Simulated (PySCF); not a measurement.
# Frontier levels across methods

Compound: CHF3O.
Cartesian coordinates in Å at the PBE0-D3(BJ)/def2-SVP level; atoms count from 1:
```xyz
6
CHF3O angstrom
O      0.7672    0.2115   -0.7596
C     -0.2560   -0.1515    0.0218
F     -0.8356    0.8992    0.6115
F     -1.1546   -0.7682   -0.7192
F      0.1260   -0.9756    1.0031
H      1.4160    0.6886   -0.2268
```

Basis pcSseg-2 throughout (PySCF), one geometry. Geometry: PBE0-D3(BJ)/def2-SVP; no solvent, vibrations or thermal averaging.

Task: How do the orbital energies, the gap and the dipole change with the method?

Result: 
```tsv
method	kind	HOMO (eV)	LUMO (eV)	gap (eV)	μ (D)	SCF cycles
OPBE	GGA	-8.59	-0.47	8.11	1.91	14
BLYP	GGA	-8.61	-0.69	7.91	1.93	13
PBE	GGA	-8.66	-0.58	8.08	1.93	14
B97-D	GGA	-8.72	-0.44	8.28	1.93	14
BP86	GGA	-8.77	-0.44	8.33	1.92	13
KT2	GGA	-8.85	-0.53	8.33	1.91	14
KT3	GGA	-8.86	-0.81	8.06	1.90	14
LDA	LDA	-8.90	-0.66	8.24	1.99	13
B97-2	global hybrid	-10.31	0.25	10.56	1.98	13
B3LYP	global hybrid	-10.36	-0.18	10.17	1.99	13
PBE0	global hybrid	-10.64	0.23	10.87	1.99	12
mPW1PW91	global hybrid	-10.68	0.21	10.89	1.99	12
CAM-B3LYP	range-separated hybrid	-12.24	0.84	13.08	2.02	13
BHandHLYP	global hybrid	-12.59	0.70	13.29	2.05	11
wB97X-D	range-separated hybrid	-12.59	2.04	14.64	1.99	13
LC-wPBE	range-separated hybrid	-13.57	2.09	15.66	2.02	13
HF	Hartree–Fock	-15.68	2.45	18.13	2.11	10
```

The HOMO spans 7.09 eV, from OPBE down to HF, and the gap runs from 7.91 eV (BLYP) to 18.13 eV (HF). Over the methods OPBE (0 %), BLYP (0 %), PBE (0 %), B97-D (0 %), BP86 (0 %), KT2 (0 %), KT3 (0 %), LDA (0 %), B97-2 (21 %), B3LYP (20 %), PBE0 (25 %), mPW1PW91 (25 %), BHandHLYP (50 %), HF (100 %), a straight line through the gap against the share of exact exchange rises by 1.01 eV for each 10 % (correlation coefficient 0.999). The dipole ranges from 1.90 D (KT3) to 2.11 D (HF). This basis has no diffuse functions.

The vertical ΔSCF ionisation energy at B3LYP/def2-SVPD is 13.68 eV; −ε(HOMO) comes closest to it with LC-wPBE (13.57 eV).

Cost: 18 timed runs behind this (inputs of 6 atoms) took 5.2 to 24 s of wall time each (median 14 s), on one thread of Arm Neoverse N1 or Arm Neoverse V1. Among them: HF/pcSseg-2 NMR shielding, 5.2 s; PBE0/pcSseg-2 NMR shielding, 9.8 s; wB97X-D/pcSseg-2 NMR shielding, 13 s; BP86/pcSseg-2 NMR shielding, 14 s; PBE/pcSseg-2 NMR shielding, 15 s; TDDFT B3LYP/def2-SVPD, 24 s. The times give a sense of scale, and aren't a controlled comparison. The hosts were shared with other jobs.
